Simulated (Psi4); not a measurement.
# B2PLYP/cc-pVTZ (density fitting for correlation) run of LiF (SMILES [Li][F])

What is the vertical singlet–triplet gap of LiF at B2PLYP/cc-pVTZ (density fitting for correlation)? 

Program for the calculation: Psi4 1.11.

1 further run of the same task is left out (it didn't finish).

## 1. The molecule

LiF has 2 atoms, charge 0, and is taken as a singlet. As SMILES, `[Li][F]`. The coordinates come from a PBE0-D4/def2-TZVP relaxation.

Bond lengths: Li1–F2 1.560 Å.

## 2. The energy at B2PLYP/cc-pVTZ (density fitting for correlation)

The input, fli_ase.py:

```python
import numpy as np
from ase.calculators.psi4 import Psi4
from ase import Atoms

mol = Atoms(['Li', 'F'], positions=[
    [-0.664430, 0.218370, -0.344950],
    [0.664430, -0.218370, 0.344950],
])
calc = Psi4(atoms=mol, method='b2plyp', basis='cc-pVTZ', memory='2200MB', num_threads=1, charge=0, multiplicity=1, label='calc', reference='rks')
calc.psi4.set_options({'puream': True, 'e_convergence': 1e-09, 'd_convergence': 1e-08, 'scf_type': 'pk', 'dft_radial_points': 99, 'dft_spherical_points': 590, 'num_frozen_docc': 1})
mol.calc = calc

print(f'energy: {mol.get_potential_energy():.6f} eV')
```

On the command line:

```console
python fli_ase.py
```

calc.dat:

```text
[...]
  Running in c1 symmetry.
[...]
  Nuclear repulsion =    9.160769998843989
[...]
  Multiplicity = 1
[...]
  Nalpha       = 6
  Nbeta        = 6
[...]
    Number of basis functions: 60
[...]
   @RKS iter   1:  -107.17737139722814   -4.82694e-01   1.03122e-02 ADIIS/DIIS
[...]
   @RKS iter   9:  -107.30894507641480   -1.53477e-12   2.09538e-09 DIIS
[...]
    Orbital Energies [Eh]
    ---------------------
    Doubly Occupied:
       1A    -25.186278     2A     -2.178599     3A     -1.156861
       4A     -0.379964     5A     -0.361155     6A     -0.361155
[...]
  @RKS Final Energy:  -107.30894507641480
   => Energetics <=
    Nuclear Repulsion Energy =              9.1607699988439890
    One-Electron Energy =                -169.4094908367805203
    Two-Electron Energy =                  58.8952093169573416
    DFT Exchange-Correlation Energy =      -5.9554335554356204
    Empirical Dispersion Energy =           0.0000000000000000
    VV10 Nonlocal Energy =                  0.0000000000000000
    Total Energy =                       -107.3089450764148154
[...]
 Multipole Moments:
 ------------------------------------------------------------------------------------
     Multipole            Electronic (a.u.)      Nuclear  (a.u.)        Total (a.u.)
 ------------------------------------------------------------------------------------
 L = 1.  Multiply by 2.5417464519 to convert [e a0] to [Debye]
 Dipole X            :         -2.6893003            0.5935483           -2.0957520
 Dipole Y            :          0.8838591           -0.1950742            0.6887849
 Dipole Z            :         -1.3961954            0.3081506           -1.0880449
 Magnitude           :                                                    2.4597648
[...]
```

The script printed:

```text
energy: -2922.558962 eV
```

It took 9.3 s on 1 thread of Intel Xeon at 2.50GHz (Skylake/Cascade Lake), shared host; peak memory 0.54 GiB.

## 3. The triplet at the same level

The input, fli.inp:

```
memory 2.2 GB

molecule molecule1 {
  0 3
  Li    -0.664430     0.218370    -0.344950
  F      0.664430    -0.218370     0.344950
  symmetry c1
  no_reorient
  no_com
}

set {
  basis                cc-pVTZ
  reference            uks
  puream               true
  e_convergence        1e-09
  d_convergence        1e-08
  scf_type             pk
  dft_radial_points    99
  dft_spherical_points 590
  num_frozen_docc      1
  maxiter              100
}

energy("b2plyp")
print_variables()
```

On the command line:

```console
psi4 -i fli.inp -o fli.out -n 1
```

fli.out:

```text
[...]
  Running in c1 symmetry.
[...]
  Nuclear repulsion =    9.160769998843989
[...]
  Multiplicity = 3
[...]
  Nalpha       = 7
  Nbeta        = 5
[...]
    Number of basis functions: 60
[...]
   @UKS iter   1:  -107.08642985681129   -3.91752e-01   2.33647e-03 ADIIS/DIIS
[...]
   @UKS iter  10:  -107.09235751739266   -6.18172e-12   2.64303e-09 DIIS
[...]
   @S^2 Observed:                2.002202225E+00
[...]
    Orbital Energies [Eh]
    ---------------------
    Alpha Occupied:
       1A    -25.582699     2A     -2.217827     3A     -1.540835
       4A     -0.798089     5A     -0.716284     6A     -0.700037
       7A     -0.140996
    Alpha Virtual:
       8A     -0.003711     9A     -0.000215    10A      0.007748
      11A      0.078333    12A      0.081615    13A      0.086759
      14A      0.127185    15A      0.154757    16A      0.154919
      17A      0.163665    18A      0.169667    19A      0.190833
      20A      0.358368    21A      0.362045    22A      0.428173
      23A      0.442721    24A      0.442910    25A      0.461522
[...]
  @UKS Final Energy:  -107.09235751739266
   => Energetics <=
    Nuclear Repulsion Energy =              9.1607699988439890
    One-Electron Energy =                -166.1013515152237687
    Two-Electron Energy =                  55.6984790973302992
    DFT Exchange-Correlation Energy =      -5.8502550983431867
    Empirical Dispersion Energy =           0.0000000000000000
    VV10 Nonlocal Energy =                  0.0000000000000000
    Total Energy =                       -107.0923575173926565
[...]
 Multipole Moments:
 ------------------------------------------------------------------------------------
     Multipole            Electronic (a.u.)      Nuclear  (a.u.)        Total (a.u.)
 ------------------------------------------------------------------------------------
 L = 1.  Multiply by 2.5417464519 to convert [e a0] to [Debye]
 Dipole X            :         -6.5717925            7.5335444            0.9617519
 Dipole Y            :          2.1598699           -2.4759570           -0.3160871
 Dipole Z            :         -3.4118565            3.9111662            0.4993096
 Magnitude           :                                                    1.1287993
[...]
```

Run time: 13 s. Hardware: 1 thread of Intel Xeon at 2.50GHz (Skylake/Cascade Lake), shared host; peak memory 0.52 GiB.

## 4. Outcome

At B2PLYP/cc-pVTZ (density fitting for correlation), 1 core orbital frozen:

```
                                                         quantity          value
                                            singlet: total energy  -107.40206 Eh
                       singlet: HOMO energy (SCF part's orbitals)       -9.83 eV
                       singlet: LUMO energy (SCF part's orbitals)       -0.76 eV
                     singlet: HOMO–LUMO gap (SCF part's orbitals)        9.07 eV
                                            triplet: total energy  -107.15893 Eh
triplet: HOMO energy (SCF part's orbitals) (highest over α and β)       -3.84 eV
                                                    triplet: ⟨S²⟩          2.002
                 vertical energy of the triplet above the singlet       6.616 eV
```

In words: At this shape the triplet lies 6.62 eV (153 kcal/mol) above the singlet.
